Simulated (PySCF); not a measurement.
Isomers of C5H8. Computed with PBE0-D3(BJ)/def2-SVP geometry optimisation, gas phase (PySCF). One conformer each; no zero-point energy, no entropy. No frequencies were run at this level. Point groups hold within 0.08 Å.

Question: Order them by energy at this level, lowest first, and give relative energies in kcal/mol.
A. 1,2-dimethyl cyclopropene (`CC1CC=1C`)
B. `[CH:1]#[C:2][CH2:3][CH2:4][CH3:5]` with C2–C3–C4–C5 180° (1-pentyne)
C. `C=C=C(C)C`

Answer: C (0.0), B (7.5), A (10.5).

As drawn, the lowest has cumulated double bonds, which the highest lacks; the highest has a three-membered ring, which the lowest lacks.

```json
{"SMILES": "C=C=C(C)C", "E (Eh)": "-194.91313", "E rel (kcal/mol)": "0.0", "dipole (D)": "0.64", "point group": "C2v", "A, B, C (MHz)": "8298, 3607, 2644"}
{"SMILES": "C#CCCC", "E (Eh)": "-194.90123", "E rel (kcal/mol)": "7.5", "dipole (D)": "0.83", "point group": "Cs", "A, B, C (MHz)": "23694, 2220, 2110"}
{"SMILES": "CC1=C(C)C1", "E (Eh)": "-194.89646", "E rel (kcal/mol)": "10.5", "dipole (D)": "0.93", "point group": "C2v", "A, B, C (MHz)": "9558, 3627, 2769"}
```

Cost: 3 timed runs behind this (PBE0-D3(BJ)/def2-SVP geometry optimisation; inputs of 13 atoms) took 16 to 35 s of wall time each, on one thread of Intel Xeon Platinum 8488C (where recorded). Some hosts were shared with other jobs.
